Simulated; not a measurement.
Compare A (`C=COC=O`) with its isomer B (`C1=COCO1`).

Isolated molecules relaxed with PBE0-D4/def2-TZVP; ΔE leaves out vibrations. CBS: MP2 limit from def2 TZ/QZ plus the TZ coupled-cluster correction, frozen cores. DFT in def2-TZVPP. B3LYP here is the variant with VWN-RPA as its local correlation; programs differ in this. One conformer a species, not always the lowest.

Which isomer does CCSD(T)/CBS put lower? Give the gap. (Estimate.)

The calculation gave: A, by 65.6 kJ/mol.

Give E(B) − E(A) in kJ/mol with MP2/def2-TZVPP, CCSD/def2-TZVPP, B2PLYP, ωB97M-V, HF/def2-TZVPP, B3LYP-D4, CCSD(T)/def2-SVP. (Best estimate.)

The program gave: MP2/def2-TZVPP 68.3, CCSD/def2-TZVPP 66.6, B2PLYP 78.1, ωB97M-V 66.6, HF/def2-TZVPP 82.5, B3LYP-D4 80.2, CCSD(T)/def2-SVP 83.6. None reverses the order clearly.

Does the order hold for the free energy at 298.15 K (harmonic terms from PBE0-D4)? (An estimate is asked.)

The program gave: Yes: G(B) − G(A) = +75.2 kJ/mol, for one conformer each.

Largest T1 diagnostic: 0.015.

At CCSD(T), def2-SVP lies +18.0 kJ/mol from the extrapolated value and def2-TZVPP +2.0 kJ/mol. In def2-TZVPP, CCSD(T) changes the Hartree–Fock value by −15.0 kJ/mol (the triples alone add +0.9 kJ/mol) and MP2 changes it by −14.2 kJ/mol.

Wall-clock times of runs on species here (9 atoms): PBE0-D4/def2-TZVPP single point (2 runs), 2.9 to 3 s each; CCSD(T)/def2-SVP single point (2 runs), 4.9 to 5.5 s each; PBE0-D4/def2-TZVP relaxation (2 runs), 28 to 29 s each; PBE0-D4/def2-TZVP vibrational analysis (2 runs), 2.3 to 2.4 min each. They ran on 2 threads of Arm Neoverse V1. The hosts were shared, and the program was a development build.
